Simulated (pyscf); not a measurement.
Single points on ωB97X-D3(BJ)/def2-SVP structures (PySCF, gas phase). MP2 and CC: frozen core, UHF for open shells. ΔMP2 is the change of the MP2 total energy from the triple- to the quadruple-zeta basis.

Task: PBE/def2-TZVP puts the barrier of H₂C=CH–OH → HC≡CH + H₂O (elimination; singlet surface; C–O, C–H broken, H–O formed) at 79.1 kcal/mol and the reaction energy at +38.8 kcal/mol, from the reactant's lowest minimum found. What do B3LYP-D3(BJ)/def2-TZVP, PBE0-D3(BJ)/def2-TZVP, CCSD(T)/def2-TZVPP + ΔMP2(QZVPP) give on the same structures?

Result: B3LYP-D3(BJ): ΔE‡ = 83.6 kcal/mol, ΔE = +35.8 kcal/mol; PBE0-D3(BJ): ΔE‡ = 84.1 kcal/mol, ΔE = +40.7 kcal/mol; CCSD(T): ΔE‡ = 83.1 kcal/mol, ΔE = +30.0 kcal/mol. PBE's barrier lies under all of them, by 4.0 to 5.0 kcal/mol. Its reaction energy lies among theirs. Low barriers are usual for a GGA, whose delocalisation error favours stretched bonds. On the reactant side the descent ends in a point that may be a rotor saddle (no frequency run), 1.5 kcal/mol over the lowest minimum found and 83.8 kcal/mol under the saddle at ωB97X-D3(BJ)/def2-TZVP. At ωB97X-D3(BJ)/def2-TZVP the barrier from the zero used here is 85.3 kcal/mol. The same reactants have a lower exit, to H₃C–CH=O (barrier +58.3 kcal/mol at ωB97M-D3(BJ)/def2-TZVP, against +82.5 kcal/mol here). H₂C=CH–OH lies 10.4 kcal/mol over its isomer H₃C–CH=O (electronic energy, ωB97M-D3(BJ)/def2-TZVP). This is the saddle that the search found; another between the same sides may lie lower. The CCSD(T) − MP2 part came from the unnamed code, without density fitting, on the same reference.
